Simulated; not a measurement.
# A barrier at the coupled-cluster level

Start structure (SiH$_{2}$ClF, closed shell), relaxed at PBE0-D4/def2-TZVP:

```
5
angstrom
Si -0.4638 -0.6024 0.9368
Cl 1.0678 -1.2619 -0.4203
H -0.1240 0.4926 -1.2366
F -0.8630 0.8331 -0.7659
H 0.3830 0.5385 1.4859
```

The step: SiHCl ([SiH][Cl]) + HF → SiH₂ClF ([F][SiH2][Cl]); bonds formed: Si1–H3, Si1–F4; bonds broken: H3–F4. Computed with an electronic-structure code (basis: def2-TZVPP and def2-QZVPP); correlated methods freeze the cores. Extrapolation: Hartree–Fock as exp(−7.88 √X), correlation as X^−2.97. Energies below are by CCSD(T) at an estimated basis limit (MP2 extrapolated from triple and quadruple zeta, plus CCSD(T) − MP2 in triple zeta).

Problem. What are the electronic barrier and the energy of the step, from the start structure to the end structure? (Judge from chemistry; the value comes from the calculation.)

Solution. The calculation gives: Barrier 17.15 kcal/mol; step energy -74.49 kcal/mol (downhill); reverse barrier, their difference, 91.64 kcal/mol. Barrier and step energy count from the start structure, the reverse barrier from the end structure.

The saddle point: One imaginary mode of 1235i cm⁻¹.
```csv
pair,start (Å),saddle (Å),end (Å)
Si1–H3,2.46,1.67,1.48
Si1–F4,2.26,1.95,1.59
H3–F4,0.94,1.15,2.48
```

Zero-point energy (harmonic, PBE0-D4): ZPE is 12.86 kcal/mol at the start and 10.59 kcal/mol at the saddle, so the barrier goes from 17.15 to 14.88 kcal/mol.

No T1 diagnostic of these runs exceeds 0.015. The restricted Hartree–Fock reference is unstable towards an unrestricted one at one or more of these structures.

Losses and insertions of silylenes and their heavier kin drive the gas-phase chemistry of silicon and germanium vapour deposition.

Labels in which every atom is bracketed show which atoms are joined, not bond orders.

For scale, one of the runs: CCSD(T)/def2-TZVPP, 143 basis functions, launched by `dft run in.yaml --threads 2 --pin off --events-out ev --progress --plain --max-ram 4352MiB`. Time: 11 s of wall clock on 2 CPU threads; the host was shared. Peak host memory: 0.79 GiB.
